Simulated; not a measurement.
Input file:

```yaml
crystal:
  periodic: [false, false, false]
  atoms:
    - {symbol: Br, position_ang: [0.000000, -0.025568, 0.000994]}
    - {symbol: H, position_ang: [0.000000, 1.052048, -1.125605]}
    - {symbol: H, position_ang: [0.000000, 0.974807, 1.046841]}
basis:
  gaussian: {orbitals: cc-pVDZ}
total_charge: 1
correlation: {method: sc_nevpt2, electrons: outside_noble_gas, active_space: {window: {electrons: 2, orbitals: 2}}}
```

```sh
$ dft run in.yaml --threads 1 --pin off --events-out ev --progress --plain --max-ram 2393MiB
```

Output:

```
403 factors; integrals over basis functions are off by at most 1.1e-3 eV
mean field evaluation 1: about -70019.1217 eV, gradient 1.5e1 eV
mean field evaluation 2: about -70019.1260 eV, gradient 1.5e1 eV
mean field evaluation 4: about -70019.9758 eV, gradient 1.2e0 eV
mean field evaluation 8: about -70019.9846 eV, gradient 2.8e-4 eV
mean field -70019.98461807 eV, -2573.1869734638 hartree, gradient 1.3e-6 eV, S^2 0.000000; 0 other end points of the search recorded, 0 dependent functions left out
reference -70019.98461807 eV, -2573.1869734638 hartree; 18, 18 occupied and 19, 19 virtual orbitals, 403 factors
state -70020.52050995 eV, -2573.2066671272 hartree
state -70020.52050995 eV, -2573.2066671272 hartree; corrected -70023.67158729 eV, -2573.3224670836 hartree
state -70020.19367088 eV, -2573.1946560128 hartree
state -70020.19367088 eV, -2573.1946560128 hartree; corrected -70023.53801563 eV, -2573.3175584156 hartree
state -70020.52050995 eV, -2573.2066671272 hartree; corrected -70023.67158729 eV, -2573.3224670836 hartree
Total energy: -70023.67158729 eV, -2573.3224670836 hartree
```

Natural occupations: 1.9620 0.0380.

For the same geometry and basis RCCSDTQ lies 563.4 meV lower.

Ran on 1 thread of Arm Neoverse V2, shared host: 0.93 s wall, 0.15 GiB peak host memory.
